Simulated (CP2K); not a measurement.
**PBE0/TZV2P-MOLOPT-PBE0-GTH (core potential) run of BPH6 (SMILES [BH3-][PH3+])**

Aim: the energy change on altering one bond length of BPH6 at PBE0/TZV2P-MOLOPT-PBE0-GTH (core potential), from 2 runs. 

The calculation is run with CP2K 2026.2.

### 1 The structure to begin with

BPH6 has 8 atoms, charge 0, and is taken as a singlet. As SMILES, `[BH3-][PH3+]`. Geometry: relaxed at PBE0-D4/def2-TZVP.

Bond lengths: B1–P2 1.910 Å, B1–H3 1.209 Å, B1–H4 1.209 Å, B1–H5 1.209 Å, P2–H6 1.408 Å, P2–H7 1.409 Å, P2–H8 1.408 Å. Some angles: B1–P2–H6 118.0°, B1–P2–H7 118.1°, B1–P2–H8 118.0°, P2–B1–H3 103.8°, P2–B1–H4 103.8°, P2–B1–H5 103.8°, H6–P2–H7 99.7°, H6–P2–H8 99.7°, H7–P2–H8 99.7°, H3–B1–H4 114.5°.

### 2 A single-point energy at PBE0/TZV2P-MOLOPT-PBE0-GTH (core potential)

Input file qs.inp:

```
&GLOBAL
  PROJECT qs
  RUN_TYPE ENERGY
  PRINT_LEVEL MEDIUM
&END GLOBAL
&FORCE_EVAL
  METHOD Quickstep
  &DFT
    BASIS_SET_FILE_NAME BASIS_MOLOPT_UZH
    BASIS_SET_FILE_NAME BASIS_ADMM_UZH
    POTENTIAL_FILE_NAME POTENTIAL_UZH
    &QS
      METHOD GPW
      EPS_DEFAULT 1.0E-10
    &END QS
    &MGRID
      CUTOFF 400
      REL_CUTOFF 50
      NGRIDS 4
    &END MGRID
    &POISSON
      PERIODIC NONE
      POISSON_SOLVER WAVELET
    &END POISSON
    &SCF
      SCF_GUESS ATOMIC
      EPS_SCF 1.0E-06
      MAX_SCF 50
      &OT
        MINIMIZER CG
        PRECONDITIONER FULL_SINGLE_INVERSE
      &END OT
      &OUTER_SCF
        EPS_SCF 1.0E-06
        MAX_SCF 8
      &END OUTER_SCF
    &END SCF
    &XC
      &XC_FUNCTIONAL
        &PBE
          SCALE_X 0.75
          SCALE_C 1.0
        &END PBE
      &END XC_FUNCTIONAL
      &HF
        FRACTION 0.25
        &SCREENING
          EPS_SCHWARZ 1.0E-09
        &END SCREENING
        &MEMORY
          MAX_MEMORY 1050
        &END MEMORY
      &END HF
    &END XC
    &AUXILIARY_DENSITY_MATRIX_METHOD
      ADMM_TYPE ADMMS
      EXCH_CORRECTION_FUNC PBEX
    &END AUXILIARY_DENSITY_MATRIX_METHOD
    &PRINT
      &MOMENTS
        PERIODIC F
        REFERENCE COM
        MAX_MOMENT 1
      &END MOMENTS
      &MO_CUBES
        NLUMO 1
        NHOMO -1
        WRITE_CUBE F
      &END MO_CUBES
      &HIRSHFELD OFF
      &END HIRSHFELD
    &END PRINT
  &END DFT
  &SUBSYS
    &CELL
      ABC 13.5 13.5 13.5
      PERIODIC NONE
    &END CELL
    &COORD
      B     -0.556100     0.227200    -0.914000
      P      0.433900    -0.181600     0.667700
      H     -1.693400     0.343100    -0.520100
      H     -0.367800    -0.730200    -1.628000
      H     -0.055500     1.254200    -1.309900
      H      0.418800     0.755700     1.718800
      H      1.823100    -0.380300     0.547100
      H      0.089200    -1.345200     1.382600
    &END COORD
    &TOPOLOGY
      &CENTER_COORDINATES
      &END CENTER_COORDINATES
    &END TOPOLOGY
    &KIND B
      BASIS_SET ORB TZV2P-MOLOPT-PBE0-GTH-q3
      BASIS_SET AUX_FIT admm-tzp-q3
      POTENTIAL GTH-PBE0-q3
    &END KIND
    &KIND P
      BASIS_SET ORB TZV2P-MOLOPT-PBE0-GTH-q5
      BASIS_SET AUX_FIT admm-tzp-q5
      POTENTIAL GTH-PBE0-q5
    &END KIND
    &KIND H
      BASIS_SET ORB TZV2P-MOLOPT-PBE0-GTH-q1
      BASIS_SET AUX_FIT admm-tzp-q1
      POTENTIAL GTH-PBE0-q1
    &END KIND
  &END SUBSYS
&END FORCE_EVAL
```

On the command line:

```console
$ OMP_NUM_THREADS=1 cp2k.psmp qs.inp > qs.out
```

What it wrote:

```text
CP2K| version string:                                       CP2K version 2026.2
 CP2K| Input file name                                                    qs.inp

 GLOBAL| Basis set file name                                    BASIS_MOLOPT_UZH
 GLOBAL| Potential file name                                       POTENTIAL_UZH
 GLOBAL| Coordinate file name                                      __STD_INPUT__
 GLOBAL| Method name                                                        CP2K
 GLOBAL| Project name                                                         qs
 GLOBAL| Run type                                                         ENERGY
 GLOBAL| FFT library                                                       FFTW3
 GLOBAL| Diagonalization library                                       ScaLAPACK
 GLOBAL| Global print level                                               MEDIUM
 GLOBAL| Total number of message passing processes                             1
 GLOBAL| Number of threads for this process                                    1
 GLOBAL| CPU model name                                                  UNKNOWN

 CELL| Volume [angstrom^3]:                                          2460.375000
 CELL| Vector a [angstrom]:      13.500     0.000     0.000   |a| =    13.500000
 CELL| Vector b [angstrom]:       0.000    13.500     0.000   |b| =    13.500000
 CELL| Vector c [angstrom]:       0.000     0.000    13.500   |c| =    13.500000
 CELL| Angle (b,c), alpha [degree]:                                    90.000000
 CELL| Angle (a,c), beta  [degree]:                                    90.000000
 CELL| Angle (a,b), gamma [degree]:                                    90.000000
 CELL| Numerically orthorhombic:                                             YES
 CELL| Periodicity                                                          NONE

 GENERATE|  Preliminary Number of Bonds generated:                             0
 GENERATE|  Achieved consistency in connectivity generation.

 DFT| Spin restricted Kohn-Sham (RKS) calculation                            RKS
 DFT| Multiplicity                                                             1
 DFT| Number of spin states                                                    1
 DFT| Charge                                                                   0
 DFT| Self-interaction correction (SIC)                                       NO
 DFT| Cutoffs: density                                              1.000000E-10
 DFT|          gradient                                             1.000000E-10
 DFT|          tau                                                  1.000000E-10
 DFT|          cutoff_smoothing_range                               0.000000E+00
 DFT| XC density smoothing                                                  NONE
 DFT| XC derivatives                                                          PW

 FUNCTIONAL| PBE:

 QS| Method:                                                                 GPW
 QS| Density plane wave grid type                        NON-SPHERICAL FULLSPACE
 QS| Number of grid levels:                                                    4
 QS| Density cutoff [a.u.]:                                                200.0
 QS| Multi grid cutoff [a.u.]: 1) grid level                               200.0
 QS|                           2) grid level                                66.7
 QS|                           3) grid level                                22.2
 QS|                           4) grid level                                 7.4
 QS| Grid level progression factor:                                          3.0
 QS| Relative density cutoff [a.u.]:                                        25.0
 QS| Interaction thresholds: eps_pgf_orb:                                1.0E-05
 QS|                         eps_filter_matrix:                          0.0E+00
 QS|                         eps_core_charge:                            1.0E-12
 QS|                         eps_rho_gspace:                             1.0E-10
 QS|                         eps_rho_rspace:                             1.0E-10
 QS|                         eps_gvg_rspace:                             1.0E-05
 QS|                         eps_ppl:                                    1.0E-02
 QS|                         eps_ppnl:                                   1.0E-07

 ADMM| Specific ADMM type specified                                        ADMMS
 ADMM| Density matrix purification method                                   NONE
 ADMM| Orbital projection with charge constrain
 ADMM| Use Merlot (2014) scaling model
 ADMM| eps_filter                                                0.000000000
 ADMM| Exchange functional in correction term                               PBEX

 ATOMIC KIND INFORMATION

  1. Atomic kind: B                                     Number of atoms:       1

     Orbital Basis Set                                  TZV2P-MOLOPT-PBE0-GTH-q3

       Number of orbital shell sets:                                           1
       Number of orbital shells:                                               9
       Number of primitive Cartesian functions:                                5
       Number of Cartesian basis functions:                                   34
       Number of spherical basis functions:                                   29
       Norm type:                                                              2

     Auxiliary Fit Basis Set                                         admm-tzp-q3

[... 151 lines left out ...]
 Extrapolation method: initial_guess

 Atomic guess: The first density matrix is obtained in terms of atomic orbitals
               and electronic configurations assigned to each atomic kind

 [... atomic calculations of the guess ...]

 Re-scaling the density matrix to get the right number of electrons
                  # Electrons              Trace(P)               Scaling factor
                           14                14.000                        1.000

 Number of electrons:                                                         14
 Number of occupied orbitals:                                                  7
 Number of molecular orbitals:                                                 7

 Number of orbital functions:                                                142
 Number of independent orbital functions:                                    142

 SCF WAVEFUNCTION OPTIMIZATION

  ----------------------------------- OT ---------------------------------------
  Minimizer      : CG                  : conjugate gradient
  Preconditioner : FULL_SINGLE_INVERSE : inversion of
                                         H + eS - 2*(Sc)(c^T*H*c+const)(Sc)^T
  Precond_solver : DEFAULT
  Line search    : 2PNT                : 2 energies, one gradient
  stepsize       :    0.08000000                  energy_gap     :    0.08000000
  eps_taylor     :   0.10000E-15                  max_taylor     :             4
  ----------------------------------- OT ---------------------------------------

  Step     Update method      Time    Convergence         Total energy    Change
  ------------------------------------------------------------------------------

     1 OT CG       0.80E-01    8.6     0.13937401       -11.8555361269 -1.19E+01
     - OT LS       0.88E-01    4.4                      -12.6998092591
     2 OT CG       0.88E-01    7.1     0.07993988       -12.7012843637 -8.46E-01
[... 31 lines of this table left out ...]
    18 OT CG       0.11E+00    7.7     0.00000050       -12.9649358364 -8.17E-11

  *** SCF run converged in    18 steps ***

  Electronic density on regular grids:        -14.0000000000        0.0000000000
  Core density on regular grids:               13.9999999984       -0.0000000016
  Total charge density on r-space grids:       -0.0000000016
  Total charge density g-space grids:          -0.0000000016

  Overlap energy of the core charge distribution:               0.00000140495596
  Self energy of the core charge distribution:                -31.90149909471371
  Core Hamiltonian energy:                                      8.60223062619348
  Hartree energy:                                              15.21718366767353
  Exchange-correlation energy:                                 -3.76158847633222
  Hartree-Fock Exchange energy:                                -1.12126396419777

  Total energy:                                               -12.96493583642073

  outer SCF iter =    1 RMS gradient =   0.50E-06 energy =        -12.9649358364
  outer SCF loop converged in   1 iterations or   35 steps

 !-----------------------------------------------------------------------------!
                     Mulliken Population Analysis

 #  Atom  Element  Kind  Atomic population                           Net charge
       1     B        1          3.156127                             -0.156127
       2     P        2          4.726138                              0.273862
       3     H        3          1.054792                             -0.054792
[... 4 lines of this table left out ...]
       8     H        3          0.984452                              0.015548
 # Total charge                             14.000000                  0.000000

 !-----------------------------------------------------------------------------!

 ELECTRIC/MAGNETIC MOMENTS
  Reference Point [Bohr]             12.93508100     12.71236264     13.10411901
  Charges
    Electronic=    -14.00000000    Core=    14.00000000    Total=     0.00000000
  Dipoles are based on the traditional operator.
  Dipole moment [Debye]
    X=  0.2098541E+01 Y= -0.8665730E+00 Z=  0.3352847E+01  Total=      4.0492472

  Eigenvalues of the occupied subspace spin            1
 ---------------------------------------------
      -0.72454324     -0.52166676     -0.45102360     -0.45100322
      -0.33037253     -0.31580324     -0.31579484
 Fermi Energy [eV] :   -8.593214

  Using OT eigensolver for additional unoccupied orbitals spin            1
  Lowest Eigenvalues of the unoccupied subspace spin            1
 -----------------------------------------------------
 OT| Eigensolver reached convergence in 77 iterations
       0.02865525

 HOMO - LUMO gap [eV] :    9.372963

 ENERGY| Total FORCE_EVAL ( QS ) energy [hartree]            -12.964935836420727

 MEMORY| Estimated peak process memory [MiB]                                2128

 -------------------------------------------------------------------------------
 ----                             MULTIGRID INFO                            ----
 -------------------------------------------------------------------------------
 count for grid        1:          17522          cutoff [a.u.]          200.00
 count for grid        2:          18436          cutoff [a.u.]           66.67
 count for grid        3:          13367          cutoff [a.u.]           22.22
 count for grid        4:           4443          cutoff [a.u.]            7.41
 total gridlevel count  :          53768

 -------------------------------------------------------------------------------
 -                                                                             -
 -                                T I M I N G                                  -
 -                                                                             -
 -------------------------------------------------------------------------------
 SUBROUTINE                       CALLS  ASD         SELF TIME        TOTAL TIME
                                MAXIMUM       AVERAGE  MAXIMUM  AVERAGE  MAXIMUM
 CP2K                                 1  1.0    0.421    0.421  208.335  208.335
 qs_energies                          1  2.0    0.000    0.000  206.557  206.557
 scf_env_do_scf                       1  3.0    0.000    0.000  205.352  205.352
 scf_env_do_scf_inner_loop           35  4.0    0.003    0.003  196.731  196.731
 qs_ks_update_qs_env                 36  5.0    0.000    0.000  187.811  187.811
 rebuild_ks_matrix                   35  6.0    0.000    0.000  187.809  187.809
 qs_ks_build_kohn_sham_matrix        35  7.0    0.004    0.004  187.809  187.809
 fft_wrap_pw1pw2                    942 10.6    0.016    0.016  123.454  123.454
 fft_wrap_pw1pw2_200                621 11.8   15.257   15.257  120.837  120.837
 qs_vxc_create                       70  8.0    0.001    0.001  107.700  107.700
 xc_vxc_pw_create                    36  9.0    1.255    1.255   73.255   73.255
 xc_rho_set_and_dset_create          70 10.0    1.632    1.632   71.716   71.716
 fft3d_s                            943 12.5   65.041   65.041   65.048   65.048
 xc_pw_derive                       318 11.0    0.004    0.004   64.826   64.826
 pw_poisson_solve                    35  8.0    4.105    4.105   45.604   45.604
 -------------------------------------------------------------------------------

 -------------------------------------------------------------------------------
```

Run time: 3.5 min. Hardware: 1 thread of Arm Neoverse V2, shared host; peak memory 2.3 GiB.

(Continued in part 2 of 2.)
